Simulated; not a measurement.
Born–Oppenheimer molecular dynamics of CH₂ClFO₂ (7 atoms, charge 0, multiplicity 1). It starts from a relaxed structure.

Theory: RKS B3LYP-D4/6-31G*.

```
ensemble        : NVT, Langevin thermostat
time step       : 1 fs
steps asked     : 150
set temperature : 500 K
friction        : 0.05 /fs
seed            : 675302
```

First frame:

```xyz
7
Properties=species:S:1:pos:R:3
O -1.047 0.086 0.615
C -0.058 -0.096 -0.313
O 1.209 -0.105 0.213
F -0.344 -1.267 -0.922
Cl -0.056 1.219 -1.571
H -0.875 0.928 1.070
H 1.231 -0.833 0.862
```

Q: What does the run give?

A: All steps were run.

```yaml
steps_done: 150
time_covered: 150 fs
mean_temperature_over_the_second_half: 573 K
spread_of_the_potential_energy_over_the_second_half: 15.8 meV per atom
mean_potential_energy_of_the_second_half_above_the_start: 56.5 meV per atom
```

The mean temperature of the second half is 15 % above the set value. A run of 0.15 ps of so small a system gives no equilibrium averages.

Q: What happens to the structure?

A: The same pairs are bonded in the first frame and the last. Pairs count as bonded within 1.25 times the sum of covalent radii (0.12 Å more for H–H). The details hang on the random start.

Q: How do temperature and energy run in time?

A: 
```json
{"time (fs)": "0.0", "T (K)": "429", "potential energy less start (eV)": "0.000"}
{"time (fs)": "5.0", "T (K)": "417", "potential energy less start (eV)": "0.111"}
{"time (fs)": "10.0", "T (K)": "300", "potential energy less start (eV)": "0.293"}
{"time (fs)": "15.0", "T (K)": "391", "potential energy less start (eV)": "0.214"}
{"time (fs)": "20.0", "T (K)": "526", "potential energy less start (eV)": "0.085"}
{"time (fs)": "25.0", "T (K)": "453", "potential energy less start (eV)": "0.225"}
{"time (fs)": "30.0", "T (K)": "408", "potential energy less start (eV)": "0.172"}
{"time (fs)": "35.0", "T (K)": "301", "potential energy less start (eV)": "0.172"}
{"time (fs)": "40.0", "T (K)": "242", "potential energy less start (eV)": "0.258"}
{"time (fs)": "45.0", "T (K)": "376", "potential energy less start (eV)": "0.350"}
{"time (fs)": "50.0", "T (K)": "417", "potential energy less start (eV)": "0.442"}
{"time (fs)": "55.0", "T (K)": "288", "potential energy less start (eV)": "0.454"}
{"time (fs)": "60.0", "T (K)": "441", "potential energy less start (eV)": "0.437"}
{"time (fs)": "65.0", "T (K)": "294", "potential energy less start (eV)": "0.454"}
{"time (fs)": "70.0", "T (K)": "440", "potential energy less start (eV)": "0.396"}
{"time (fs)": "75.0", "T (K)": "461", "potential energy less start (eV)": "0.248"}
{"time (fs)": "80.0", "T (K)": "546", "potential energy less start (eV)": "0.275"}
{"time (fs)": "85.0", "T (K)": "627", "potential energy less start (eV)": "0.286"}
{"time (fs)": "90.0", "T (K)": "704", "potential energy less start (eV)": "0.229"}
{"time (fs)": "95.0", "T (K)": "534", "potential energy less start (eV)": "0.327"}
{"time (fs)": "100.0", "T (K)": "425", "potential energy less start (eV)": "0.373"}
{"time (fs)": "105.0", "T (K)": "415", "potential energy less start (eV)": "0.547"}
{"time (fs)": "110.0", "T (K)": "284", "potential energy less start (eV)": "0.586"}
{"time (fs)": "115.0", "T (K)": "478", "potential energy less start (eV)": "0.448"}
{"time (fs)": "120.0", "T (K)": "735", "potential energy less start (eV)": "0.305"}
{"time (fs)": "125.0", "T (K)": "704", "potential energy less start (eV)": "0.311"}
{"time (fs)": "130.0", "T (K)": "766", "potential energy less start (eV)": "0.197"}
{"time (fs)": "135.0", "T (K)": "644", "potential energy less start (eV)": "0.425"}
{"time (fs)": "140.0", "T (K)": "467", "potential energy less start (eV)": "0.631"}
{"time (fs)": "145.0", "T (K)": "826", "potential energy less start (eV)": "0.458"}
{"time (fs)": "150.0", "T (K)": "502", "potential energy less start (eV)": "0.552"}
```

Time of the run: 4.8 min on 1 thread of Arm Neoverse V2 (shared host), peak memory 0.14 GiB.
